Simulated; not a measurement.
# Molecular dynamics of C₂H₇B

input.yaml

```yaml
crystal:
  periodic: [false, false, false]
  atoms:
    - { symbol: B, position_ang: [0.032019, 0.064138, 0.026662] }
    - { symbol: C, position_ang: [0.025741, -0.035953, 1.584459] }
    - { symbol: H, position_ang: [-0.952523, -0.516876, 1.871824] }
    - { symbol: H, position_ang: [0.907171, -0.5329, 2.087344] }
    - { symbol: H, position_ang: [-0.096182, 0.985854, 2.107643] }
    - { symbol: C, position_ang: [1.368637, -0.002956, -0.805468] }
    - { symbol: H, position_ang: [1.705823, -1.061474, -0.739983] }
    - { symbol: H, position_ang: [1.467854, 0.278714, -1.871745] }
    - { symbol: H, position_ang: [2.192754, 0.463414, -0.207847] }
    - { symbol: H, position_ang: [-1.027882, 0.191579, -0.572484] }
basis:
  gaussian: { orbitals: def2-SVP }
hamiltonian:
  xc: pbe
  dispersion: d4
md:
  timestep: 0.5
  n_steps: 100
  ensemble: nve
  temperature: 200.0
  initial_velocities: maxwell_boltzmann
  seed: 475620
```

Launched with:

```bash
$ dft run input.yaml --threads 1 --pin off --max-ram 2048MiB --backend cpu --events-out ev --progress --plain --runs-dir out
```

It goes on from the last frame of an earlier run, with new velocities.

Output, in part (step lines, the closing report, with atoms numbered from 0):

```
md step     0: t =     0.00 fs  T =   200.0 K  F+E_penalty+E_count = -2857.75371073 eV  E_kin = 0.206816 eV  conserved = -2857.54689473 eV  (24 SCF iters)
md step     1: t =     0.50 fs  T =   204.4 K  F+E_penalty+E_count = -2857.75852105 eV  E_kin = 0.211401 eV  conserved = -2857.54712020 eV  (27 SCF iters)
md step     2: t =     1.00 fs  T =   203.4 K  F+E_penalty+E_count = -2857.75757930 eV  E_kin = 0.210295 eV  conserved = -2857.54728476 eV  (27 SCF iters)
md step     3: t =     1.50 fs  T =   194.5 K  F+E_penalty+E_count = -2857.74841860 eV  E_kin = 0.201090 eV  conserved = -2857.54732837 eV  (26 SCF iters)
md step     4: t =     2.00 fs  T =   177.3 K  F+E_penalty+E_count = -2857.73053369 eV  E_kin = 0.183324 eV  conserved = -2857.54720997 eV  (27 SCF iters)
md step     5: t =     2.50 fs  T =   153.8 K  F+E_penalty+E_count = -2857.70598776 eV  E_kin = 0.159058 eV  conserved = -2857.54692959 eV  (26 SCF iters)
md step     6: t =     3.00 fs  T =   128.4 K  F+E_penalty+E_count = -2857.67935160 eV  E_kin = 0.132805 eV  conserved = -2857.54654706 eV  (27 SCF iters)
md step     7: t =     3.50 fs  T =   106.9 K  F+E_penalty+E_count = -2857.65671550 eV  E_kin = 0.110536 eV  conserved = -2857.54617947 eV  (27 SCF iters)
[... lines left out ...]
Total energy: -2857.81486081 eV, -105.0227590382 hartree
Atom 0 at     0.058930     0.053765     0.014030 Å, force    -0.151514    -0.068741     0.693887 eV/Å
Atom 1 at     0.008766    -0.008626     1.603430 Å, force    -0.131376    -0.955404    -1.174056 eV/Å
Atom 2 at    -0.872954    -0.605434     1.881772 Å, force    -0.224148    -0.211872     0.271158 eV/Å
Atom 3 at     0.890912    -0.392298     2.117653 Å, force     0.574619    -0.267594     0.149674 eV/Å
Atom 4 at    -0.175191     0.961722     2.026605 Å, force    -0.309915     1.339368     0.359633 eV/Å
Atom 5 at     1.386034    -0.009982    -0.799051 Å, force    -0.133152    -0.433061    -0.016728 eV/Å
Atom 6 at     1.491743    -1.108217    -1.051630 Å, force     0.006069     0.335513     0.153664 eV/Å
Atom 7 at     1.358071     0.493792    -1.789276 Å, force     0.191739     0.091974     0.193520 eV/Å
Atom 8 at     2.248044     0.257101    -0.150981 Å, force     0.145763     0.056536    -0.400270 eV/Å
Atom 9 at    -1.037241     0.070977    -0.526430 Å, force     0.031914     0.113281    -0.230482 eV/Å
Dipole moment:     0.105295    -0.019885     0.042209 e Å
```

The steps, from the saved trajectory:

```csv
time (fs),T (K),potential energy less start (eV),conserved less start (meV/atom)
0,200,0.000,0.00
1.5,194,0.005,-0.04
3,128,0.074,0.03
4.5,95,0.110,0.09
6,152,0.049,-0.01
7.5,199,0.001,-0.02
9,209,-0.009,0.04
10.5,243,-0.044,0.02
12,284,-0.088,-0.04
13.5,256,-0.058,-0.04
15,163,0.038,0.05
16.5,114,0.089,0.06
18,115,0.088,0.00
19.5,106,0.097,0.03
21,115,0.088,0.06
22.5,170,0.031,0.01
24,219,-0.020,-0.04
25.5,199,0.000,-0.02
27,142,0.061,0.05
28.5,119,0.084,0.03
30,117,0.086,0.01
31.5,115,0.088,0.05
33,156,0.046,0.05
34.5,237,-0.038,0.00
36,291,-0.095,-0.04
37.5,273,-0.076,-0.01
39,222,-0.022,0.03
40.5,184,0.017,0.00
42,135,0.067,0.02
43.5,98,0.106,0.06
45,118,0.085,0.05
46.5,183,0.017,0.01
48,238,-0.040,-0.02
49.5,256,-0.058,0.01
```

All steps were run. The conserved energy stayed within 0.094 meV per atom of its start (net change 0.018 meV per atom), so the integration is sound. A run of 0.05 ps of so small a system gives no equilibrium averages.

The same pairs are bonded in the first frame and the last. Pairs count as bonded within 1.25 times the sum of covalent radii (0.12 Å more for H–H).

Last frame:

```xyz
10
Properties=species:S:1:pos:R:3
B 0.059 0.054 0.014
C 0.009 -0.009 1.603
H -0.873 -0.605 1.882
H 0.891 -0.392 2.118
H -0.175 0.962 2.027
C 1.386 -0.010 -0.799
H 1.492 -1.108 -1.052
H 1.358 0.494 -1.789
H 2.248 0.257 -0.151
H -1.037 0.071 -0.526
```

Time of the run: 3.1 min on 1 thread of Arm Neoverse V1 (shared host), peak memory 0.13 GiB.
